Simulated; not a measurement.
Cost and result for the atomization energy of `C/C=C\OC` (13 atoms, 12 bonds).

```xyz
13

C    -2.066   -0.458   -0.194
C    -0.997    0.306   -0.896
C     0.251    0.449   -0.466
O     0.691   -0.082    0.701
C     2.085   -0.022    0.888
H    -2.895    0.195    0.098
H    -1.681   -0.938    0.707
H    -2.487   -1.233   -0.841
H    -1.243    0.800   -1.830
H     0.987    1.021   -1.027
H     2.291   -0.421    1.881
H     2.450    1.010    0.836
H     2.615   -0.627    0.143
```

Total charge 0; spin multiplicity 1. Geometry: relaxed with PBE0-D4/def2-TZVP. It is one conformer, not always the lowest. Program: an electronic-structure code. All runs use 4 threads of an AMD EPYC 9R45 on a shared host. Times are those of one run each, without the atoms' runs, and a repeat can differ threefold. Electronic energies, without spin–orbit coupling; frozen cores. CCSD(T)/CBS adds CCSD(T) − MP2 in def2-TZVPP to the MP2 limit, and its time is that of the two runs behind it. T1 = 0.011. B3LYP takes the VWN-RPA correlation (the form of Gaussian; ORCA's B3LYP/G). HSE06 is the plane-wave form, built on full-range PBE exchange.

CCSD(T)/CBS is a level of theory with its own doubt, some kJ/mol a heavy atom from the limit and from the frozen cores, so smaller differences don't rank the functionals.

```
                             level  functions  wall time  atomization (kcal/mol)  difference from CCSD(T)/CBS  per bond
              revPBE-D4/def2-TZVPP        267     0.75 s                  1247.8                          1.8       0.1
   PBE-D4/def2-TZVPP (with forces)        267     0.95 s                  1278.4                         32.4       2.7
               BHLYP-D4/def2-TZVPP        267        1 s                  1212.5                        -33.5      -2.8
               HSE06-D4/def2-TZVPP        267      1.1 s                  1256.5                         10.5       0.9
           CAM-B3LYP-D4/def2-TZVPP        267      1.1 s                  1254.4                          8.4       0.7
r2SCAN-D4/def2-TZVPP (with forces)        267      1.4 s                  1251.2                          5.2       0.4
 B3LYP-D4/def2-TZVPP (with forces)        267      1.6 s                  1249.6                          3.6       0.3
                 B2PLYP/def2-TZVPP        267      1.8 s                  1237.0                         -9.0      -0.8
               PBE-QIDH/def2-TZVPP        267      1.9 s                  1242.9                         -3.1      -0.3
                  CCSD(T)/def2-SVP        110      1.9 s                  1196.0                        -50.0      -4.2
                    MP2/def2-QZVPP        525        8 s                  1251.8                          5.8       0.5
                CCSD(T)/def2-TZVPP        267       50 s                  1217.7                        -28.3      -2.4
                 CCSD(T)/CBS(def2)          –       58 s                  1246.0                          0.0       0.0
```

At CCSD(T), def2-SVP lies −50.0 kcal/mol from the extrapolated value and def2-TZVPP −28.3 kcal/mol: correlation converges slowly with the basis, and small sets miss more of it in the bonded molecule than in its fragments. Leaving LDA and LC-ωPBE aside and taking each functional with its dispersion term where it has one, the values spread over 65.9 kcal/mol, from BHLYP-D4 to PBE-D4. LDA lies +158.0 kcal/mol from PBE without D4, its usual overbinding. In def2-TZVPP, CCSD(T) changes the Hartree–Fock value by +299.3 kcal/mol (the triples alone add +17.6 kcal/mol) and MP2 changes it by +316.8 kcal/mol; breaking electron pairs costs correlation energy, which Hartree–Fock lacks.
